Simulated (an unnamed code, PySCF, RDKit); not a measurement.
Noncovalent pair: H2O (SMILES O) (first 3 atoms) with CH4O (SMILES CO); geometry from B3LYP-D3(BJ)/def2-TZVP, rigid monomers moved along the line of their centres of mass till O1···H9 is 2.68 Å.
(charge 0, multiplicity 1):
```xyz
9

O      0.14488    -0.00836    -0.15267
H     -0.32317    -0.70631    -0.62398
H     -0.14575     0.81884    -0.55223
C      0.64143    -0.28735     4.20625
O     -0.52482    -0.09921     3.42799
H      1.14343    -1.23679     3.98220
H      0.33768    -0.30301     5.25338
H      1.36689     0.52483     4.07329
H     -0.27154    -0.08473     2.49247
```

Counterpoise-corrected where a basis set is named; no monomer relaxation. Rows marked so take none. RDKit's UFF carries no charges.

Rows in 6-31G* carry no dispersion term and start afresh at each structure (6-31G* with six Cartesian d functions). MP2/6-31G* freezes PySCF's default core.

Run with the unnamed code with Gaussian orbitals; PySCF for 6-31G* rows, the dispersion terms; RDKit for the force fields. Each number belongs to the level named beside it.

**Question.** One of these levels gives -10.8 kJ/mol for the interaction energy. Name it.
A. PBE-D4/def2-TZVPPD
B. MP2/6-31G* (no counterpoise)
C. UFF
D. B3LYP/def2-TZVPPD

**Answer.** D, B3LYP/def2-TZVPPD. The others give -0.7 (UFF), -13.1 (PBE-D4/def2-TZVPPD), -18.7 (MP2/6-31G* (no counterpoise))
